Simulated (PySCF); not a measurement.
[C3H4ClO]-: core ionisation energies

Compound: C₃H₄ClO (charge -1).
Z-matrix (Å and degrees, PBE0-D3(BJ)/def2-SVP geometry), rows numbered from 1:
```
C 
C   1  1.4814
Cl  2  1.7839  1  115.92
C   2  1.3861  1  124.64  3   179.43
O   4  1.2542  2  127.74  1     0.28
H   1  1.1118  2  114.18  3   -61.15
H   1  1.1029  2  105.54  3  -179.91
H   1  1.1117  2  114.19  3    61.30
H   4  1.1324  2  112.38  1  -179.69
```

Level of theory: delta-SCF UKS SCAN, pcX-2 on the ionised atom, pcseg-1 elsewhere, spin-free X2C (PySCF). Binding energies are ΔSCF values: E(core-ionised, relaxed orbitals) − E(ground state) at a fixed geometry, referred to the vacuum level.

Q: Give the core binding energies atom by atom.

A: 
```csv
atom(s),environment,level,binding energy (eV),2p1/2 (eV),above the level's lowest (eV),count
Cl3,vinyl chlorine,Cl 2p3/2,200.85,202.50,0.00,1
C2,carbon bonded to 2 C and Cl,C 1s,285.08,–,0.00,1
C1,allylic carbon,C 1s,286.13,–,+1.05,1
C4,vinylic carbon bearing oxygen,C 1s,286.16,–,+1.08,1
O5,enolate oxygen,O 1s,530.34,–,0.00,1
Cl3,vinyl chlorine,Cl 1s,2823.46,–,0.00,1
```

Lowest listed C 1s: C2, bonded to Cl, C (double bond) and C. Highest, 1.08 eV above it: C4, bonded to O, C (double bond) and H. The values 286.13 and 286.16 eV lie too close for their order to be trusted.

Q: Which effective nuclear charge Zeff reproduces each element's mean 1s value in the hydrogen-like formula E = 13.606 eV × Zeff²?

A: C (Z = 6): mean 285.8 eV, Zeff = 4.58, Z − Zeff = 1.42; O (Z = 8): mean 530.3 eV, Zeff = 6.24, Z − Zeff = 1.76; Cl (Z = 17): mean 2823.5 eV, Zeff = 14.41, Z − Zeff = 2.59. Means run over the listed sites, weighted by atom count.

Q: Which photon energy gives electrons from C 1s of C4 a kinetic energy of 200 eV, and what is their de Broglie wavelength?

A: hν = 286.16 + 200 = 486.16 eV, recoil neglected; λ = 12.264 Å/√(E/eV) = 0.87 Å.

Spin contamination (⟨S²⟩ against 0.75 for a pure doublet) is marked for C 1s of C4 (0.98), which makes this value less certain. The 2p values add to the ΔSCF energy of one spin-free hole a correction within the shell (spin–orbit coupling, ligand field). 2p1/2 minus 2p3/2 (ligand field included): Cl 1.65 eV. The species carries charge -1, so core ionisation leaves a neutral species. The basis sets have no added diffuse functions. Isolated species at its PBE0-D3(BJ)/def2-SVP geometry, gas phase. The geometry's basis has no diffuse functions, a weakness for an anion.

The PySCF run behind this (9 atoms in its input) needed 40 s of wall time on one thread (processor not recorded).
